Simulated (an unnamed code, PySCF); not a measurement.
Wanted: the gas-phase enthalpy of formation of FC1(F)COC1 [3,3-difluorooxetane] at 298 K. Reaction (SMILES): FC1(F)COC1 [3,3-difluorooxetane] + 5 C (CH4) + O (H2O) -> 2 CC (C2H6) + 2 CF (CH3F) [fluoromethane] + 2 CO (CH4O) [methanol]; bond separation energy.

Structures are relaxed separately at B3LYP-D3(BJ)/def2-TZVP in the unnamed code, one conformer each, not searched for the lowest. Valence correlation only, unless marked. Open shells are spin-unrestricted. Spin-orbit coupling is left out. Non-relativistic. CBS(X,Y): correlation extrapolated as X^-3; Hartree-Fock from the larger set. [CCSD(T)-MP2]/basis is that difference in the basis named. Thermal terms are rigid-rotor harmonic-oscillator values from B3LYP-D3(BJ) frequencies (unnamed code or PySCF) at 298.15 K and 1 atm. 1 Eh = 627.5095 kcal/mol. PBE is always shown; the other two functionals were drawn at random. The atomisation route leaves out scalar relativity and anharmonic zero-point terms, the atoms' spin-orbit terms, and in the frozen-core level the core correlation. Atomic data: G2/97 table in ASE.

Tabulated enthalpies of formation of the partners: C (CH4) -17.8 kcal/mol, ATcT 1.112; CC (C2H6) -20.0 kcal/mol, ATcT 1.112; CF (CH3F) -56.5 kcal/mol, ATcT 1.112; CO (CH4O) -48.0 kcal/mol, ATcT 1.112; O (H2O) -57.8 kcal/mol, ATcT 1.112.

```json
[
 {"level": "PBE/def2-TZVPD (unnamed code)", "computed ΔH of the reaction (kcal/mol)": "17.8", "ΔHf by atomisation and measured atoms (kcal/mol)": "-155.8"},
 {"level": "r2SCAN-D4/def2-TZVPD (unnamed code + dftd4)", "computed ΔH of the reaction (kcal/mol)": "19.7", "ΔHf by atomisation and measured atoms (kcal/mol)": "-125.4"},
 {"level": "B3LYP-D3(BJ)/def2-TZVPD (unnamed code + dftd3)", "computed ΔH of the reaction (kcal/mol)": "14.5", "ΔHf by atomisation and measured atoms (kcal/mol)": "-116.5"},
 {"level": "RI-MP2/CBS(cc-pVTZ,cc-pVQZ)+[CCSD(T)-MP2]/cc-pVTZ (unnamed code)", "computed ΔH of the reaction (kcal/mol)": "17.4", "ΔHf by atomisation and measured atoms (kcal/mol)": "-120.7"}
]
```

Q: Derive ΔHf from the reaction at each level, and compare how far the levels part by the two routes.

A: 
The partners sum to -102.2 kcal/mol (products minus other reactants), so ΔHf = (-102.2 - ΔH):
- PBE/def2-TZVPD: -120.0
- r2SCAN-D4/def2-TZVPD: -121.9
- B3LYP-D3(BJ)/def2-TZVPD: -116.7
- RI-MP2/CBS(cc-pVTZ,cc-pVQZ)+[CCSD(T)-MP2]/cc-pVTZ: -119.6
All levels span 5.2 kcal/mol by the reaction and 39.3 by atomisation; without PBE they span 5.2 and 8.9. The target has no sound value in the tables used.
